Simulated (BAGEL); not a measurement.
**C2H5O2 (SMILES COC[O]): ROHF/6-31G(d) (density fitting with qzvpp-jkfit, spherical functions)**

Aim: the energy change on altering one bond length of C2H5O2 at ROHF/6-31G* (density fitting with qzvpp-jkfit, spherical functions), from 2 runs. 

Program for the calculation: BAGEL 1.2.2.

1 further run of the same task is left out (set aside as unsound or not needed).

## Step 1: The molecule

C2H5O2: 9 atoms, total charge 0, spin state doublet. SMILES: `COC[O]`. The shape is that of a GFN2-xTB optimisation. This is one conformer, not always the lowest.

Bond lengths: C1–O2 1.404 Å, O2–C3 1.416 Å, C3–O4 1.272 Å, C1–H5 1.095 Å, C1–H6 1.095 Å, C1–H7 1.087 Å, C3–H8 1.128 Å, C3–H9 1.128 Å. Some angles: C1–O2–C3 114.3°, O2–C3–O4 119.1°, O2–C1–H5 110.5°, O2–C1–H6 110.5°, O2–C1–H7 106.7°, O2–C3–H8 104.2°, O2–C3–H9 104.2°, O4–C3–H8 113.4°, O4–C3–H9 113.4°, H5–C1–H6 107.4°.

## Step 2: A single-point energy at ROHF/6-31G(d) (density fitting with qzvpp-jkfit, spherical functions)

Input file hf.json:

```json
{ "bagel": [

{
  "title": "molecule",
  "basis": "6-31gs.json",
  "df_basis": "qzvpp-jkfit",
  "angstrom": true,
  "geometry": [
    { "atom": "C", "xyz": [   -0.334660,    0.901870,   -0.729480 ] },
    { "atom": "O", "xyz": [    0.376480,    0.553220,    0.430150 ] },
    { "atom": "C", "xyz": [    0.351560,   -0.829200,    0.736180 ] },
    { "atom": "O", "xyz": [   -0.284480,   -1.620790,   -0.029630 ] },
    { "atom": "H", "xyz": [    0.068660,    0.373380,   -1.599630 ] },
    { "atom": "H", "xyz": [   -1.387930,    0.618730,   -0.632560 ] },
    { "atom": "H", "xyz": [   -0.231890,    1.977190,   -0.847500 ] },
    { "atom": "H", "xyz": [    0.004390,   -0.869460,    1.808890 ] },
    { "atom": "H", "xyz": [    1.437860,   -1.104940,    0.863590 ] }
  ]
},
{ "title": "rohf", "nopen": 1 },
{ "title": "print", "file": "orbitals.molden", "orbitals": true }

]}
```

The basis set 6-31G* is read from a file made from the Basis Set Exchange's data (not shown).

On the command line:

```bash
BAGEL_NUM_THREADS=1 BAGEL hf.json > hf.out
```

Standard output:

```text
* using 1 threads per process

  ===============================================================
  ===============================================================

  *** Geometry ***

  { "atom" : "C", "xyz" : [     -0.632416,      1.704287,     -1.378517 ] },
  { "atom" : "O", "xyz" : [      0.711444,      1.045434,      0.812866 ] },
  { "atom" : "C", "xyz" : [      0.664352,     -1.566961,      1.391179 ] },
  { "atom" : "O", "xyz" : [     -0.537589,     -3.062849,     -0.055993 ] },
  { "atom" : "H", "xyz" : [      0.129749,      0.705586,     -3.022863 ] },
  { "atom" : "H", "xyz" : [     -2.622808,      1.169230,     -1.195365 ] },
  { "atom" : "H", "xyz" : [     -0.438209,      3.736348,     -1.601543 ] },
  { "atom" : "H", "xyz" : [      0.008296,     -1.643041,      3.418307 ] },
  { "atom" : "H", "xyz" : [      2.717162,     -2.088034,      1.631949 ] },

  Number of auxiliary basis functions:      394

  Since a DF basis is specified, we compute 2- and 3-index integrals:
    o Being stored without compression. Storage requirement is 0.014 GB

  Number of basis functions:       66
  Number of electrons      :       33

    * METHOD: MOLECULE                             0.46

  *** Open-shell HF ***

  === Nuclear Repulsion ===
   129.2772807599

      * DIIS with orbital gradients will be used.

  === ROHF iteration (6-31gs.json) ===
      0       -227.99611330          0.04897838           0.11
      1       -228.13571554          0.03658798           0.12
      2       -228.19287930          0.02517022           0.12
      3       -228.25680123          0.00587959           0.12
      4       -228.26557430          0.00421066           0.12
      5       -228.27814118          0.00271341           0.13
      6       -228.28311469          0.00125730           0.13
      7       -228.28517517          0.00045452           0.11
      8       -228.28491407          0.00013660           0.12
      9       -228.28506520          0.00005697           0.12
     10       -228.28504039          0.00000769           0.11
     11       -228.28505361          0.00000250           0.11
     12       -228.28505419          0.00000112           0.17
     13       -228.28505427          0.00000052           0.15
     14       -228.28505420          0.00000016           0.13
     15       -228.28505422          0.00000010           0.12
     16       -228.28505421          0.00000006           0.13
     17       -228.28505421          0.00000004           0.11
     18       -228.28505421          0.00000002           0.11
     19       -228.28505421          0.00000001           0.14
     20       -228.28505421          0.00000001           0.13
     21       -228.28505421          0.00000001           0.13
     22       -228.28505421          0.00000001           0.12
    * SCF iteration converged.

    * S^2 (ROHF) is 0.7500

    * Permanent dipole moment:
           (   -0.009585,     0.078827,    -0.034887) a.u.

    * METHOD: ROHF                                 3.12

    * METHOD: PRINT                                0.01

  ===============================================================
```

It took 4.2 s on 1 thread of Intel Xeon at 2.50GHz (Skylake/Cascade Lake), shared host.

## Step 3: The distorted shape, same level

Input file input.json:

```json
{ "bagel" : [

{
  "title" : "molecule",
  "basis" : "6-31gs.json",
  "df_basis" : "qzvpp-jkfit",
  "angstrom" : "true",
  "geometry" : [
    { "atom" : "C", "xyz" : [   -0.548016,    1.006472,   -1.077392 ] },
    { "atom" : "O", "xyz" : [    0.376480,    0.553220,    0.430150 ] },
    { "atom" : "C", "xyz" : [    0.351560,   -0.829200,    0.736180 ] },
    { "atom" : "O", "xyz" : [   -0.284480,   -1.620790,   -0.029630 ] },
    { "atom" : "H", "xyz" : [   -0.144696,    0.477982,   -1.947542 ] },
    { "atom" : "H", "xyz" : [   -1.601286,    0.723332,   -0.980472 ] },
    { "atom" : "H", "xyz" : [   -0.445246,    2.081792,   -1.195412 ] },
    { "atom" : "H", "xyz" : [    0.004390,   -0.869460,    1.808890 ] },
    { "atom" : "H", "xyz" : [    1.437860,   -1.104940,    0.863590 ] }
  ]
},
{ "title" : "rohf", "nopen" : 1 },
{ "title" : "print", "file" : "orbitals.molden", "orbitals" : "true" }

]}
```

The basis set 6-31G* is read from a file made from the Basis Set Exchange's data (not shown).

On the command line:

```bash
BAGEL_NUM_THREADS=1 BAGEL input.json > input.out
```

Standard output:

```text
* using 1 threads per process

  ===============================================================
  ===============================================================

  *** Geometry ***

  { "atom" : "C", "xyz" : [     -1.035600,      1.901956,     -2.035976 ] },
  { "atom" : "O", "xyz" : [      0.711444,      1.045434,      0.812866 ] },
  { "atom" : "C", "xyz" : [      0.664352,     -1.566961,      1.391179 ] },
  { "atom" : "O", "xyz" : [     -0.537589,     -3.062849,     -0.055993 ] },
  { "atom" : "H", "xyz" : [     -0.273436,      0.903255,     -3.680321 ] },
  { "atom" : "H", "xyz" : [     -3.025992,      1.366899,     -1.852824 ] },
  { "atom" : "H", "xyz" : [     -0.841393,      3.934017,     -2.259001 ] },
  { "atom" : "H", "xyz" : [      0.008296,     -1.643041,      3.418307 ] },
  { "atom" : "H", "xyz" : [      2.717162,     -2.088034,      1.631949 ] },

  Number of auxiliary basis functions:      394

  Since a DF basis is specified, we compute 2- and 3-index integrals:
    o Being stored without compression. Storage requirement is 0.014 GB

  Number of basis functions:       66
  Number of electrons      :       33

    * METHOD: MOLECULE                             0.38

  *** Open-shell HF ***

  === Nuclear Repulsion ===
   121.2376461018

      * DIIS with orbital gradients will be used.

  === ROHF iteration (6-31gs.json) ===
      0       -227.91484550          0.05121228           0.14
      1       -228.06364872          0.03740582           0.15
      2       -228.12825732          0.02539385           0.13
      3       -228.19077107          0.00512350           0.14
      4       -228.20078935          0.00398835           0.14
      5       -228.21309884          0.00304925           0.16
      6       -228.21868790          0.00251056           0.14
      7       -228.22184748          0.00088327           0.11
      8       -228.22145172          0.00020312           0.11
      9       -228.22173936          0.00007733           0.11
     10       -228.22170482          0.00000987           0.11
     11       -228.22171992          0.00000315           0.13
     12       -228.22172080          0.00000120           0.14
     13       -228.22172085          0.00000070           0.13
     14       -228.22172078          0.00000034           0.13
     15       -228.22172083          0.00000023           0.13
     16       -228.22172082          0.00000019           0.12
     17       -228.22172083          0.00000018           0.14
     18       -228.22172084          0.00000016           0.15
     19       -228.22172084          0.00000013           0.13
     20       -228.22172084          0.00000010           0.16
     21       -228.22172084          0.00000007           0.15
     22       -228.22172084          0.00000004           0.17
     23       -228.22172084          0.00000002           0.14
     24       -228.22172084          0.00000001           0.14
     25       -228.22172084          0.00000001           0.17
    * SCF iteration converged.

    * S^2 (ROHF) is 0.7500

    * Permanent dipole moment:
           (    0.293558,    -0.117292,     0.470913) a.u.

    * METHOD: ROHF                                 3.87

    * METHOD: PRINT                                0.01

  ===============================================================
```

Run time: 4.8 s. Hardware: 1 thread of Intel Xeon at 2.50GHz (Skylake/Cascade Lake), shared host.

## Step 4: Outcome

At ROHF/6-31G* (density fitting with qzvpp-jkfit, spherical functions):

| quantity | value |
| --- | --- |
| first shape: total energy | -228.28505 Eh |
| first shape: dipole moment | 0.22 D |
| first shape: ⟨S²⟩ | 0.750 |
| distorted shape: total energy | -228.22172 Eh |
| distorted shape: dipole moment | 1.44 D |
| distorted shape: ⟨S²⟩ | 0.750 |
| energy change with the C1–O2 bond stretched from 1.404 to 1.826 Å | 1.723 eV |

With the C1–O2 bond stretched from 1.404 to 1.826 Å the energy rises by 1.72 eV (166 kJ/mol). The first shape isn't relaxed at this level, so the change isn't measured from a minimum.
